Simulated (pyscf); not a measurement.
# Routes from [HN=SiH]• (SMILES N=[SiH]) + HF (SMILES F)

Candidate steps break at most two bonds and form at most two. Each was searched with GFN2-xTB (tblite) first. Structures and frequencies: ωB97X-D3(BJ)/def2-SVP in PySCF. MP2 and CC: frozen core, UHF for open shells. ΔMP2 is the change of the MP2 total energy from the triple- to the quadruple-zeta basis. Energies: CCSD(T)/def2-TZVPP + ΔMP2(QZVPP), kcal/mol, from the separated reactants, doublet surface; ΔG‡ with ideal gas, 1 atm, RRHO with modes under 100 cm⁻¹ raised to 100, one conformer, R ln 2 for chiral ones without a mode under 150 cm⁻¹.

```json
[
 {"products": "H₂N–SiH•–F", "type": "addition across a multiple bond or ene-type step", "ΔE‡": "6.1", "ΔE": "-73.5", "ΔG‡ 298 K": "14.8", "ΔG‡ 900 K": "34.5", "ν‡ (cm⁻¹)": "591i"},
 {"products": "•HN–SiH₂–F", "type": "insertion", "ΔE‡": "20.8", "ΔE": "-54.6", "ΔG‡ 298 K": "28.1", "ΔG‡ 900 K": "46.7", "ν‡ (cm⁻¹)": "1168i"}
]
```

Row 2: On the reactant side the descent ends in a complex, 8.0 kcal/mol under the separated species and 22.9 kcal/mol under the saddle at ωB97X-D3(BJ)/def2-TZVP. 

Plain bond fissions and candidates not yet searched are not listed, and one of them may be faster. Each barrier is that of the saddle found; lower ones may exist. The CCSD(T) − MP2 part came from the unnamed code, without density fitting, on the same reference. An open-shell T1 diagnostic exceeds 0.045. A UHF reference is spin-contaminated (<S²> up to 0.90), which harms MP2 most.
